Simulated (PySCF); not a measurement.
These 2 structures share the formula C4H3ClO. Method: PBE0-D3(BJ)/def2-SVP geometry optimisation, gas phase (PySCF). Energies are electronic, without zero-point or thermal terms, for one conformer each. No frequencies were run at this level. Point groups hold within 0.08 Å.

**Question.** Rank from lowest to highest electronic energy at this level (kcal/mol).
A. `CC#CC(=O)Cl`
B. 3-chlorofuran (`Clc1ccoc1`)

**Answer.** B (0.0), A (23.7).

As drawn, the lower has an aromatic ring, which the higher lacks; the higher has a C=O bond and a C≡C bond, which the lower lacks.

```
     SMILES      E (Eh)  E rel (kcal/mol)  dipole (D)  point group     A, B, C (MHz)
  Clc1ccoc1  -688.90377               0.0        1.08           Cs  9381, 2034, 1671
CC#CC(=O)Cl  -688.86605              23.7        4.30           Cs  6213, 1438, 1176
```

**Question.** How do the relative energies change in single points at PBE0/pcSseg-1 (no added dispersion term) on the same geometries?

**Answer.** 
```tsv
SMILES	PBE0-D3(BJ)/def2-SVP (kcal/mol)	PBE0/pcSseg-1 (kcal/mol)	shift
Clc1ccoc1	0.0	0.0	0.0
CC#CC(=O)Cl	23.7	20.4	-3.3
```

Each column counts from its own lowest isomer. The order is unchanged; the largest shift is 3.3 kcal/mol.

Wall-clock times with 9 atoms in the input: PBE0/pcSseg-1 NMR shielding (2 runs), 12 to 16 s each; PBE0-D3(BJ)/def2-SVP geometry optimisation (2 runs), 25 to 29 s each. They ran on one thread of Arm Neoverse V2 (where recorded). The times give a sense of scale, and aren't a controlled comparison. Some hosts were shared with other jobs.
